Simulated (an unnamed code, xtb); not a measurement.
## C5H10: 12 structures ranked

12 gas-phase structures of C5H10, found in a search over its isomers (lower ones may exist). Each was relaxed with GFN2-xTB; where two conformers were screened, the lower at r2SCAN-D4/def2-SVP is listed:

A. `C[C@@H]1C[C@@H]1C`, a singlet
B. `C=C(C)CC`, a singlet
C. `C/C=C/CC`, a singlet
D. `C=CCCC`, a singlet
E. `C=CC(C)C`, a singlet
F. `CCC1CC1`, a singlet
G. `CC1CCC1`, a singlet
H. `C[C@H]1C[C@@H]1C`, a singlet
I. `C1CCCC1`, a singlet
J. `CC=C(C)C`, a singlet
K. `C/C=C\CC`, a singlet
L. `CC1(C)CC1`, a singlet

Problem. Make a reasoned guess at their ranking by r2SCAN-D4/def2-SVP single-point energy.

Solution. Calculated order at r2SCAN-D4/def2-SVP: I (0.0), J (11.8), B (14.4), C (14.4), K (15.7), L (16.4), E (16.8), H (17.0), D (17.7), A (18.1), G (18.6), F (19.0) kcal/mol. Less than 1 kcal/mol parts B and C; K and L; L and E; E and H; H and D; D and A; A and G; G and F, so the order within those pairs means little.

Energies above the lowest of each column, in kcal/mol; the last columns are at B3LYP/6-31G* geometries and were run for some of them only (a dash: not run or not comparable):

```csv
structure,GFN2-xTB,HF/STO-3G,r2SCAN-D4/def2-SVP,B3LYP/6-31G*,CCSD(T)/def2-SVP + ΔMP2/def2-TZVPP
I,0.0,0.0,0.0,0.0,0.0
J,21.3,41.0,11.8,8.7,10.4
B,23.7,43.2,14.4,11.2,–
C,24.6,43.3,14.4,11.3,–
K,25.4,44.0,15.7,12.1,–
L,18.9,38.0,16.4,–,–
E,26.2,45.6,16.8,–,–
H,19.6,37.6,17.0,–,–
D,27.3,46.0,17.7,–,–
A,20.6,38.9,18.1,–,–
G,14.1,22.8,18.6,–,–
F,21.4,39.5,19.0,–,–
```

Every level run on I puts it lowest or level with the lowest. Flexible structures stand in one conformer each, not always the lowest. I keeps a small imaginary mode. Frequencies (B3LYP/6-31G*) were run for I, J alone. ΔMP2 is the change of the MP2 energy from the smaller to the larger basis.

Over these structures GFN2-xTB departs from r2SCAN-D4/def2-SVP by 4.3 kcal/mol on average once a common shift is removed. The r2SCAN-D4/def2-SVP energy: about 1.3 s on a shared host (unnamed code, xtb 6.7.1 (Pople sets with spherical d functions)).

Hardware used for the timed runs behind this: 2 threads of Intel Xeon Platinum 8488C (Sapphire Rapids). The machines were shared, and the unnamed code was a development build.
